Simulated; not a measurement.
Input file:

```yaml
crystal:
  periodic: [false, false, false]
  atoms:
    - {symbol: Be, position_ang: [0.000000, 0.000000, 0.000000]}
    - {symbol: Na, position_ang: [0.000000, 0.000000, 3.138000]}
basis:
  gaussian: {orbitals: aug-cc-pVTZ}
total_charge: -1
magnetization: {spin_polarized: true, initial_magnetization: 2}
hamiltonian: {xc: {name: wB97M-V}}
output: {forces: true, orbitals: {seedname: orbitals}}
```

```sh
$ dft run in.yaml --threads 1 --pin off --events-out ev --progress --plain --max-ram 2393MiB
```

Log:

```
  # Of w^i u^j: cxij and so on, Table III.
  gx(w, u) = 1 - cx + cx01*u + cx10*w
  gss(w, u) = css00 + css04*u^4 + css10*w + css20*w^2 + css43*w^4*u^3
  gos(w, u) = cos00 + cos10*w + (cos20 + cos21*u)*w^2 + (cos60 + cos61*u)*w^6
      + integral(e_c_pw_mod_opposite_spin*gos(b97_w_opposite, b97_u_opposite)) + vv10(b, c)
501 factors; their error is unknown
236 factors; integrals over basis functions are off by at most 1.1e-4 eV
mean field evaluation 1: about -4812.4520 eV, gradient 6.5e0 eV
mean field evaluation 2: about -4812.2810 eV, gradient 5.4e0 eV
mean field evaluation 4: about -4814.0670 eV, gradient 3.6e0 eV
mean field evaluation 8: about -4814.5373 eV, gradient 4.8e-1 eV
mean field evaluation 16: about -4814.5363 eV, gradient 8.8e-3 eV
mean field evaluation 32: about -4814.5363 eV, gradient 4.2e-5 eV
mean field evaluation 64: about -4814.5161 eV, gradient 3.5e-3 eV
mean field -4814.53631625 eV, -176.9309462123 hartree, gradient 1.1e-7 eV, S^2 2.002549; 6 other end points of the search recorded, 0 dependent functions left out
the calculation of the forces begins
reference -4814.53609651 eV, -176.9309381370 hartree; 9, 7 occupied and 87, 89 virtual orbitals, 501 factors
Total energy: -4814.53609651 eV, -176.9309381370 hartree
Atom 0 at     0.000000     0.000000     0.000000 Å, force    -0.000000    -0.000000     0.109916 eV/Å
Atom 1 at     0.000000     0.000000     3.138000 Å, force    -0.000000    -0.000000    -0.109916 eV/Å
Dipole moment:     0.000000     0.000000     0.147564 e Å
```

Forces (eV/Å):
```
Be   0.000  0.000  0.110
Na   0.000  0.000 -0.110
```

Ran on 1 thread of Arm Neoverse V1, shared host: 1.9 min wall, 0.35 GiB peak host memory.
